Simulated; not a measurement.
# doublet [BH3]−: levels of theory compared

Wanted: a comparison of 6 runs (U-revPBE/3-21G, UB2PLYP/3-21G, UHSE06/3-21G, U-wB97X/6-31G*, UB2PLYP/6-31G*, UCCSDT(Q)/6-31G*) of doublet [BH3]−. 

Program for the calculation: unnamed code.

## Step 1: The structure to begin with

The species is [BH3]− (4 atoms), meant as a doublet with charge -1. As SMILES of the parent species, `B`. Geometry: relaxed at PBE0-D4/def2-TZVP. That shape belongs to the parent species and isn't relaxed for this state.

Bond lengths: B1–H2 1.193 Å, B1–H3 1.193 Å, B1–H4 1.193 Å. Angles: H2–B1–H3 120.0°, H2–B1–H4 120.0°, H3–B1–H4 120.0°.

## Step 2: A single-point energy at U-revPBE/3-21G (run 1)

File molecule.yaml:

```yaml
crystal:
  periodic: [false, false, false]
  atoms:
    - {symbol: B, position_ang: [0.013900, -0.015100, -0.005100]}
    - {symbol: H, position_ang: [0.982200, 0.381700, 0.568800]}
    - {symbol: H, position_ang: [-0.276200, -1.171800, 0.043000]}
    - {symbol: H, position_ang: [-0.664400, 0.744900, -0.626900]}
basis:
  gaussian:
    orbitals: 3-21G.json
total_charge: -1
magnetization:
  spin_polarized: true
  initial_magnetization: 1
hamiltonian:
  xc: {name: revPBE}
accuracy: high
```

The basis set 3-21G is read from a file made from the Basis Set Exchange's data (not shown).

Command:

```sh
dft run molecule.yaml --threads 1 --pin off --max-ram 2610MiB --events-out events.jsonl --progress --plain --runs-dir runs
```

The log of the run:

```text
Warning: RAYON_NUM_THREADS=1 ignored (pool sized by the plan → 1); use --threads N
Functional definition: revPBE
  name "revPBE"
  parameter kappa = 1.245
  parameter beta = 0.06672455060314922
  exchange = pbe_x(kappa = kappa, mu = beta*pi^2/3)
  correlation = pbe_c(beta = beta)
294 factors; integrals over basis functions are off by at most 3.4e-9 eV
mean field evaluation 1: about -718.6324 eV, gradient 4.5e0 eV
mean field evaluation 2: about -718.7271 eV, gradient 3.2e0 eV
mean field evaluation 4: about -718.8002 eV, gradient 7.4e-2 eV
mean field evaluation 8: about -718.7750 eV, gradient 1.5e-3 eV
mean field -718.77501962 eV, -26.4144947677 hartree, gradient 1.1e-8 eV, S^2 0.754009; 0 other end points of the search recorded, 0 dependent functions left out
reference -718.77502216 eV, -26.4144948613 hartree; 5, 4 occupied and 10, 11 virtual orbitals, 294 factors
Total energy: -718.77502216 eV, -26.4144948613 hartree
```

Run time: 0.75 s. Hardware: 1 thread of Arm Neoverse V1, shared host; peak memory 0.093 GiB.

## Step 3: The energy at UB2PLYP/3-21G (run 2)

File in.yaml:

```yaml
crystal:
  periodic: [false, false, false]
  atoms:
    - {symbol: B, position_ang: [0.013900, -0.015100, -0.005100]}
    - {symbol: H, position_ang: [0.982200, 0.381700, 0.568800]}
    - {symbol: H, position_ang: [-0.276200, -1.171800, 0.043000]}
    - {symbol: H, position_ang: [-0.664400, 0.744900, -0.626900]}
basis:
  gaussian: {orbitals: 3-21G.json}
total_charge: -1
magnetization: {spin_polarized: true, initial_magnetization: 1}
hamiltonian: {xc: {name: B2PLYP}}
correlation: {frozen_orbitals: {B: 1, H: 0}}
accuracy: high
```

The basis set 3-21G is read from a file made from the Basis Set Exchange's data (not shown).

Command:

```sh
dft run in.yaml --threads 1 --pin off --max-ram 2610MiB --events-out events.jsonl --progress --plain --runs-dir runs
```

The log of the run, cut to the lines that bear on the results:

```text
Warning: RAYON_NUM_THREADS=1 ignored (pool sized by the plan → 1); use --threads N
Functional definition: B2PLYP
  name "B2PLYP"
[...]
294 factors; integrals over basis functions are off by at most 3.4e-9 eV
[...]
mean field -716.78154143 eV, -26.3412357957 hartree, gradient 3.5e-8 eV, S^2 0.755600; 0 other end points of the search recorded, 0 dependent functions left out
1 core orbitals not correlated: weight in the atoms' cores, before any rotation towards them, 1.000 or more for the frozen orbitals, at most 0.000 for the correlated occupied ones
reference -716.78155847 eV, -26.3412364216 hartree; 4, 3 occupied and 10, 11 virtual orbitals, 294 factors
second order -2.03659121 eV of doubles, -0.00000000 eV of singles
Total energy: -717.33143809 eV, -26.3614441252 hartree
```

Wall time 0.87 s (1 thread of Arm Neoverse V1, shared host); peak memory 0.098 GiB.

Runs 3 to 5 aren't shown in full; the table further down has their settings and results.

## Step 4: The energy at UCCSDT(Q)/6-31G(d) (spherical functions) (run 6)

File job.yaml:

```yaml
crystal:
  periodic: [false, false, false]
  atoms:
    - {symbol: B, position_ang: [0.013900, -0.015100, -0.005100]}
    - {symbol: H, position_ang: [0.982200, 0.381700, 0.568800]}
    - {symbol: H, position_ang: [-0.276200, -1.171800, 0.043000]}
    - {symbol: H, position_ang: [-0.664400, 0.744900, -0.626900]}
basis:
  gaussian: {orbitals: 6-31G_st_-spherical.json}
total_charge: -1
magnetization: {spin_polarized: true, initial_magnetization: 1}
correlation: {method: ccsdt_q, frozen_orbitals: {B: 1, H: 0}}
accuracy: high
scf: {omitted_lower_state_checks: [cluster_reference, increment]}
```

The basis set 6-31G* is read from a file made from the Basis Set Exchange's data (not shown).

Command:

```sh
dft run job.yaml --threads 1 --pin off --max-ram 2610MiB --events-out events.jsonl --progress --plain --runs-dir runs
```

The log of the run, cut to the lines that bear on the results:

```text
Warning: RAYON_NUM_THREADS=1 ignored (pool sized by the plan → 1); use --threads N
Functional definition: HF
  name "HF"
[...]
417 factors; integrals over basis functions are off by at most 2.5e-9 eV
[...]
mean field -716.42064476 eV, -26.3279730877 hartree, gradient 2.2e-8 eV, S^2 0.762777; 0 other end points of the search recorded, 0 dependent functions left out
1 core orbitals not correlated: weight in the atoms' cores, before any rotation towards them, 1.000 or more for the frozen orbitals, at most 0.000 for the correlated occupied ones
reference -716.42064476 eV, -26.3279730877 hartree; 4, 3 occupied and 15, 16 virtual orbitals, 417 factors
second order -2.28279001 eV of doubles, -0.00000000 eV of singles
cycle   1  -2.67263504 eV  change   -3.9e-1 eV  update   4.9e-2
[...]
cycle  19  -2.89026781 eV  change  -1.0e-10 eV  update  1.6e-10
perturbative correction -0.00012974 eV, -0.0000047677 hartree
Total energy: -719.31104231 eV, -26.4341932383 hartree
Checks for a lower state left out: cluster_reference, increment
```

It took 1.2 s on 1 thread of Arm Neoverse V1, shared host.

## Step 5: Overview of the runs

| run | level | frozen core orbitals | energy (Eh) | ⟨S²⟩ | wall time |
| --- | --- | --- | --- | --- | --- |
| 1 | U-revPBE/3-21G | – | -26.414495 | 0.754 | 0.75 s |
| 2 | UB2PLYP/3-21G | 1 | -26.361444 | 0.756 | 0.87 s |
| 3 | UHSE06/3-21G | – | -26.378885 | 0.754 | 1.1 s |
| 4 | U-wB97X/6-31G* (spherical functions) | – | -26.554952 | 0.754 | 4.8 s |
| 5 | UB2PLYP/6-31G* (spherical functions) | 1 | -26.512329 | 0.756 | 1 s |
| 6 | UCCSDT(Q)/6-31G* (spherical functions) | 1 | -26.434193 | 0.763 | 1.2 s |

## Step 6: Summary of results

```
                                         quantity         value
                              run 6: total energy  -26.43419 Eh
run 6: correlation energy (1 core orbital frozen)    -106.2 mEh
         run 6: ⟨S²⟩ of the reference determinant         0.763
                             run 6: T1 diagnostic         0.009
```

What this shows: Totals of different functionals can't be ranked against each other. All runs together took 9.8 s, the longest 4.8 s.
